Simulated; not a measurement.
`CSC(C)F` and `CSC(N)F` differ in one atom or group.

PBE0-D4/def2-TZVP geometries, multiplicity 1. Each molecule was computed in one conformer, which needn't be the lowest.

```tsv
property	`CSC(C)F`
LUMO energy (ωB97M-V/def2-TZVPP) / eV	2.47
size of the dipole moment (ωB97M-V/def2-TZVPP) / D	1.87
HOMO–LUMO gap (PBE0/def2-TZVPP) / eV	7.55
LUMO energy (B3LYP/def2-TZVPP) / eV	0.49
HOMO energy (ωB97M-V/def2-TZVPP) / eV	-9.00
LUMO energy (PBE0/def2-TZVPP) / eV	0.80
```

(1) What does the change do to each property? (Best estimate.)

Answers

(1) The program gave:
```csv
property,`CSC(N)F`,shift
LUMO energy (ωB97M-V/def2-TZVPP) / eV,2.34,-0.13
size of the dipole moment (ωB97M-V/def2-TZVPP) / D,0.84,-1.03
HOMO–LUMO gap (PBE0/def2-TZVPP) / eV,7.31,-0.24
LUMO energy (B3LYP/def2-TZVPP) / eV,0.32,-0.17
HOMO energy (ωB97M-V/def2-TZVPP) / eV,-8.93,0.07
LUMO energy (PBE0/def2-TZVPP) / eV,0.63,-0.17
```

With PBE0 the HOMO rises by 0.07 eV and the LUMO falls by 0.17 eV, so the gap narrows by about 0.24 eV. PBE moves the HOMO by 0.08 eV and ωB97M-V by 0.07 eV. Dipoles are sizes alone; their direction can turn.

B3LYP here is the variant with VWN-RPA as its local correlation; programs differ in this.

Positive LUMOs are unbound, so they and the gaps depend on the basis.

Wall times of runs on species here (11 to 12 atoms): PBE0-D4/def2-TZVPP single point (2 runs), 2 to 2.6 s each; wB97M-V/def2-TZVPP single point (2 runs), 6.5 to 10 s each; PBE0-D4/def2-TZVP relaxation (2 runs), 17 to 23 s each. They ran on 4 threads of Arm Neoverse V2 or Intel Xeon Platinum 8488C. The hosts were shared, so the times are rough. The program was a development build.
